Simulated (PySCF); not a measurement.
# C₅H₉F: runs on many settings

Which settings matter for C₅H₉F (`CC(C)=C(C)F`)?

The runs use PySCF 2.14.0, with density-fitted response routines of our own; the level of theory stands in each step. All values are computed, except where a source is named. Atoms count from 0, in the outputs and in this text.

### 1 The molecule as given

15 atoms, charge 0, multiplicity 1; geometry from: GFN2-xTB.

Bonds of the start (Å): C0–C1 1.50, C1–C2 1.50, C1–C3 1.33, C3–C4 1.49, C3–F5 1.37, C0–H6 1.09, C0–H7 1.09, C0–H8 1.09, C2–H9 1.09, C2–H10 1.08, C2–H11 1.09, C4–H12 1.09, C4–H13 1.08, C4–H14 1.09.

### 2 NMR shieldings: PBE0/pcSseg-1

What the job is given:

```
{"job": {"kind": "nmr", "xc": "PBE0", "basis": "pcSseg-1"}, "charge": 0, "multiplicity": 1}
C     -1.821391    -0.637356    -0.175995
C     -0.457833    -0.029030    -0.028305
C     -0.436276     1.467270     0.068010
C      0.645869    -0.765631     0.001516
C      2.074229    -0.345473     0.118866
F      0.530659    -2.125861    -0.078855
H     -2.335254    -0.193260    -1.027674
H     -1.761598    -1.711624    -0.322095
H     -2.416992    -0.439604     0.715216
H     -1.222250     1.800756     0.743024
H      0.513167     1.843558     0.434005
H     -0.633175     1.906352    -0.910418
H      2.690391    -1.046535    -0.440850
H      2.226303     0.652774    -0.277960
H      2.399738    -0.368346     1.159604
```

Method: GIAO PBE0/pcSseg-1 NMR shielding, non-relativistic, gas phase.

The run is started by

```
$ OMP_NUM_THREADS=1 python probes_run.py task.json out
```

The driver reads the jobs from task.json and runs them one after another.

Standard output:

```text
coarse grid: 12096 points
cycle   1  E = -295.3082483405  dE =  5.665e-01  |g| = 5.262e-01  |ddm| = 3.323e+00
cycle   2  E = -295.2829918512  dE =  2.526e-02  |g| = 6.636e-01  |ddm| = 9.121e-01
cycle   3  E = -295.3643663523  dE = -8.137e-02  |g| = 9.218e-02  |ddm| = 5.100e-01
cycle   4  E = -295.3661707189  dE = -1.804e-03  |g| = 3.343e-02  |ddm| = 1.045e-01
cycle   5  E = -295.3664181418  dE = -2.474e-04  |g| = 1.033e-02  |ddm| = 3.138e-02
cycle   6  E = -295.3664368732  dE = -1.873e-05  |g| = 3.491e-03  |ddm| = 1.196e-02
cycle   7  E = -295.3664394419  dE = -2.569e-06  |g| = 2.919e-04  |ddm| = 3.256e-03
final grid: 115992 points
cycle   8  E = -295.4091780065  dE = -4.488e-05  |g| = 8.433e-03  |ddm| = 3.563e-02
cycle   9  E = -295.4091722067  dE =  5.800e-06  |g| = 1.020e-02  |ddm| = 1.602e-02
cycle  10  E = -295.4091953793  dE = -2.317e-05  |g| = 1.560e-03  |ddm| = 8.988e-03
cycle  11  E = -295.4091957722  dE = -3.930e-07  |g| = 2.112e-04  |ddm| = 1.486e-03
cycle  12  E = -295.4091957776  dE = -5.309e-09  |g| = 1.328e-04  |ddm| = 2.436e-04
cycle  13  E = -295.4091957816  dE = -4.049e-09  |g| = 2.209e-05  |ddm| = 1.163e-04
cycle  14  E = -295.4091957817  dE = -1.154e-10  |g| = 4.266e-06  |ddm| = 2.308e-05
converged SCF energy = -295.4091957817

GIAO shielding tensors (ppm)
atom      isotropic    diamagn.    paramagn.     s11        s22        s33       span
  0 C      168.944     245.996     -77.052    153.016    168.087    185.730     32.714
  1 C       72.092     263.886    -191.794    -24.969     85.243    156.001    180.969
  2 C      167.171     247.574     -80.403    155.149    160.080    186.283     31.135
  3 C       26.620     251.223    -224.603    -62.452     64.003     78.309    140.761
  4 C      169.824     250.394     -80.571    158.160    162.797    188.514     30.355
  5 F      273.998     477.632    -203.634    188.297    299.246    334.451    146.154
  6 H       30.434      29.414       1.020     26.362     28.316     36.625     10.263
  7 H       29.035      30.543      -1.508     23.728     29.446     33.930     10.202
  8 H       30.381      29.378       1.004     26.356     27.973     36.816     10.460
  9 H       30.289      30.100       0.190     26.152     28.677     36.040      9.888
 10 H       29.970      31.662      -1.692     25.057     30.048     34.804      9.747
 11 H       29.953      29.906       0.047     26.255     27.425     36.178      9.923
 12 H       29.813      28.645       1.168     25.689     28.114     35.636      9.947
 13 H       29.574      31.166      -1.593     24.750     30.056     33.915      9.165
 14 H       29.494      29.085       0.410     25.486     27.207     35.790     10.304
```

Run time: 13 s. Hardware: 1 thread of Arm Neoverse V2, shared host; peak memory 0.74 GiB.

Shifts follow as δ = σ(reference) − σ, with reference shieldings (ppm) from runs at the same level and on the same kind of geometry: ¹H TMS 31.72, ¹³C TMS 186.9, ¹⁹F CFCl3 170.9. The references are single molecules in the gas phase, so shifts against H2O, NH3, PH3, H3PO4 or CFCl3 are not on the usual liquid scales and can be off by tens of ppm. Atoms listed in one row are averaged.

```csv
atoms,environment,σ (ppm),δ (ppm),δ scaled to CDCl3
C3,fully substituted alkene carbon bonded to F,26.6,160.3,154.5
C1,fully substituted alkene carbon,72.1,114.8,110.2
C2,allylic methyl carbon,167.2,19.8,17.4
C0,allylic methyl carbon,168.9,18.0,15.6
C4,allylic methyl carbon,169.8,17.1,14.8
"H12, H13, H14",hydrogen on an allylic methyl carbon,29.63,2.09,2.08
"H6, H7, H8",hydrogen on an allylic methyl carbon,29.95,1.77,1.77
"H9, H10, H11",hydrogen on an allylic methyl carbon,30.07,1.65,1.66
F5,vinylic fluorine,274.0,-103.1,–
```

The scaled column applies a straight-line fit of computed shieldings to shifts measured in CDCl3; 19F shifts take a fit of their own (root-mean-square error 0.16 ppm for H, 1.9 ppm for C).

Charges from the same density, by scheme (e):

```csv
atoms,Mulliken,IAO,Hirshfeld,ESP fit
C0,-0.15,-0.42,-0.12,-0.59
C1,-0.54,-0.04,-0.02,0.16
C2,-0.16,-0.42,-0.12,-0.53
C3,0.25,0.26,0.08,0.21
C4,-0.23,-0.45,-0.12,-0.59
F5,-0.30,-0.30,-0.09,-0.19
```

Mayer bond orders: C0–C1 1.08, C1–C2 1.07, C1–C3 1.77, C3–C4 1.09, C3–F5 0.90.

### 3 TDDFT and polarisability: PBE0/def2-SVPD

The job, as its differences from that of step 2:

```diff
@@ -1,2 +1,2 @@
-{"job": {"kind": "nmr", "xc": "PBE0", "basis": "pcSseg-1"}, "charge": 0, "multiplicity": 1}
+{"job": {"kind": "uv", "xc": "PBE0", "basis": "def2-SVPD", "nstates": 6, "ntriplets": 2}, "charge": 0, "multiplicity": 1}
 C     -1.821391    -0.637356    -0.175995
```

Method: TDDFT PBE0/def2-SVPD, vertical, gas phase, core orbitals frozen in the response.

Standard output:

```text
coarse grid: 12096 points
cycle   1  E = -295.1458724914  dE =  5.131e-01  |g| = 4.919e-01  |ddm| = 6.318e+00
cycle   2  E = -295.1214085904  dE =  2.446e-02  |g| = 6.214e-01  |ddm| = 1.502e+00
cycle   3  E = -295.1979015833  dE = -7.649e-02  |g| = 8.997e-02  |ddm| = 8.039e-01
cycle   4  E = -295.1996517947  dE = -1.750e-03  |g| = 3.182e-02  |ddm| = 2.213e-01
cycle   5  E = -295.1998818178  dE = -2.300e-04  |g| = 1.006e-02  |ddm| = 6.350e-02
cycle   6  E = -295.1998999008  dE = -1.808e-05  |g| = 3.604e-03  |ddm| = 1.839e-02
cycle   7  E = -295.1999027492  dE = -2.848e-06  |g| = 2.459e-04  |ddm| = 6.543e-03
final grid: 115992 points
cycle   8  E = -295.2424902704  dE = -4.788e-05  |g| = 8.268e-03  |ddm| = 1.513e-01
cycle   9  E = -295.2424840148  dE =  6.256e-06  |g| = 1.010e-02  |ddm| = 3.648e-02
cycle  10  E = -295.2425071955  dE = -2.318e-05  |g| = 1.539e-03  |ddm| = 1.718e-02
cycle  11  E = -295.2425076261  dE = -4.306e-07  |g| = 2.052e-04  |ddm| = 2.112e-03
cycle  12  E = -295.2425076316  dE = -5.442e-09  |g| = 1.312e-04  |ddm| = 5.779e-04
cycle  13  E = -295.2425076356  dE = -4.022e-09  |g| = 2.617e-05  |ddm| = 2.417e-04
cycle  14  E = -295.2425076358  dE = -1.727e-10  |g| = 2.778e-06  |ddm| = 7.609e-05
converged SCF energy = -295.2425076358

Static polarisability (au): isotropic 63.470, principal 48.692 61.903 79.815

Singlet excitations
state   eV       nm        f      main configurations
  1   6.0880    203.7   0.00330   H->L 0.98
  2   6.9582    178.2   0.00053   H->L+2 0.97
  3   7.0227    176.5   0.29105   H->L+1 0.65, H->L+3 0.30
  4   7.1237    174.0   0.17200   H->L+3 0.65, H->L+1 0.29
  5   7.8797    157.3   0.03097   H->L+4 0.78, H->L+5 0.18
  6   8.0357    154.3   0.01941   H->L+5 0.64, H->L+4 0.18, H->L+7 0.13

Triplet excitations (Tamm-Dancoff, eV): 4.3042 5.9720
```

Wall time 23 s (1 thread of Arm Neoverse V2, shared host); peak memory 0.83 GiB.

Frontier orbitals and where they lie:

```csv
orbital,eV,atoms
HOMO−3,-10.76,"F5 23 %, C0 19 %, C4 18 %"
HOMO−2,-10.24,"F5 16 %, C1 16 %, C0 16 %"
HOMO−1,-9.77,"C0 20 %, C1 15 %, C2 15 %"
HOMO,-6.61,"C1 32 %, C3 29 %, F5 12 %"
LUMO,0.63,"C2 16 %, C4 13 %, C0 11 %"
LUMO+1,0.82,"C3 28 %, C1 25 %, C4 8 %"
LUMO+2,1.38,"C4 21 %, C0 14 %, H12 10 %"
```

With each of the 6 states as a Gaussian band of 0.4 eV half-width at 1/e, the curve within the window shown has maxima at 176 nm (ε 19,000) L/(mol cm). Beyond the last state computed it falls off for lack of states. The curve at chosen wavelengths:

(nm, ε (L/mol/cm)): (149, 791), (152, 1450), (155, 1982), (158, 2281), (161, 2856), (164, 4671), (167, 8298), (171, 14578), (174, 17892), (177, 18284), (180, 15786), (183, 11695), (186, 7550), (189, 4315), (192, 2229), (195, 1079), (198, 525), (201, 287), (204, 191), (208, 135), (211, 107), (214, 81), (217, 58), (220, 39), (223, 24), (226, 15)

Ground-state properties from the same run:

```csv
property,computed
dipole moment (D),1.73
polarisability (Å³),9.41
HOMO–LUMO gap (eV),7.25
−ε(HOMO) (eV),6.61
```

### 4 Shielding tensors: B97-2/pcSseg-1

The job, as its differences from that of step 3:

```diff
@@ -1,2 +1,2 @@
-{"job": {"kind": "uv", "xc": "PBE0", "basis": "def2-SVPD", "nstates": 6, "ntriplets": 2}, "charge": 0, "multiplicity": 1}
+{"job": {"kind": "nmr", "xc": "B97-2", "basis": "pcSseg-1", "pop": false}, "charge": 0, "multiplicity": 1}
 C     -1.821391    -0.637356    -0.175995
```

Method: GIAO B97-2/pcSseg-1 NMR shielding, non-relativistic, gas phase.

Standard output:

```text
coarse grid: 12096 points
cycle   1  E = -295.5513223130  dE =  5.339e-01  |g| = 5.553e-01  |ddm| = 3.339e+00
cycle   2  E = -295.5170230743  dE =  3.430e-02  |g| = 7.257e-01  |ddm| = 9.914e-01
cycle   3  E = -295.6123681302  dE = -9.535e-02  |g| = 9.735e-02  |ddm| = 5.678e-01
cycle   4  E = -295.6144257896  dE = -2.058e-03  |g| = 3.241e-02  |ddm| = 1.074e-01
cycle   5  E = -295.6146550118  dE = -2.292e-04  |g| = 1.159e-02  |ddm| = 3.263e-02
cycle   6  E = -295.6146803095  dE = -2.530e-05  |g| = 3.414e-03  |ddm| = 1.299e-02
cycle   7  E = -295.6146828806  dE = -2.571e-06  |g| = 2.718e-04  |ddm| = 3.252e-03
final grid: 115992 points
cycle   8  E = -295.6476997967  dE = -6.266e-05  |g| = 7.634e-03  |ddm| = 3.841e-02
cycle   9  E = -295.6476901351  dE =  9.662e-06  |g| = 1.105e-02  |ddm| = 1.332e-02
cycle  10  E = -295.6477078948  dE = -1.776e-05  |g| = 8.524e-04  |ddm| = 8.990e-03
cycle  11  E = -295.6477080548  dE = -1.600e-07  |g| = 2.698e-04  |ddm| = 9.443e-04
cycle  12  E = -295.6477080673  dE = -1.252e-08  |g| = 1.474e-04  |ddm| = 3.087e-04
cycle  13  E = -295.6477080727  dE = -5.395e-09  |g| = 8.030e-06  |ddm| = 1.321e-04
cycle  14  E = -295.6477080727  dE = -1.273e-11  |g| = 2.240e-06  |ddm| = 1.143e-05
converged SCF energy = -295.6477080727

GIAO shielding tensors (ppm)
atom      isotropic    diamagn.    paramagn.     s11        s22        s33       span
  0 C      167.989     246.007     -78.018    152.405    167.043    184.519     32.114
  1 C       73.430     263.839    -190.409    -20.831     85.879    155.243    176.074
  2 C      166.312     247.699     -81.388    154.529    159.386    185.019     30.490
  3 C       28.536     251.598    -223.062    -57.510     64.418     78.701    136.211
  4 C      168.853     250.309     -81.456    157.436    161.942    187.180     29.744
  5 F      275.649     477.999    -202.351    190.994    300.786    335.165    144.171
  6 H       30.527      29.541       0.986     26.529     28.441     36.611     10.082
  7 H       29.141      30.684      -1.543     23.911     29.582     33.932     10.021
  8 H       30.473      29.510       0.962     26.520     28.102     36.796     10.275
  9 H       30.386      30.248       0.138     26.322     28.802     36.034      9.712
 10 H       30.066      31.892      -1.825     25.232     30.164     34.804      9.572
 11 H       30.051      30.086      -0.035     26.415     27.560     36.178      9.763
 12 H       29.914      28.740       1.174     25.866     28.262     35.614      9.748
 13 H       29.675      31.370      -1.695     24.925     30.164     33.936      9.011
 14 H       29.596      29.230       0.366     25.658     27.353     35.777     10.119
```

It took 13 s on 1 thread of Arm Neoverse V2, shared host; peak memory 0.76 GiB.

This run: δ C3 157.7, C1 112.8, C2 19.9, C0 18.2, H12 2.09, H6 1.77 ppm (means over like atoms).

[end of part 1 of 2]
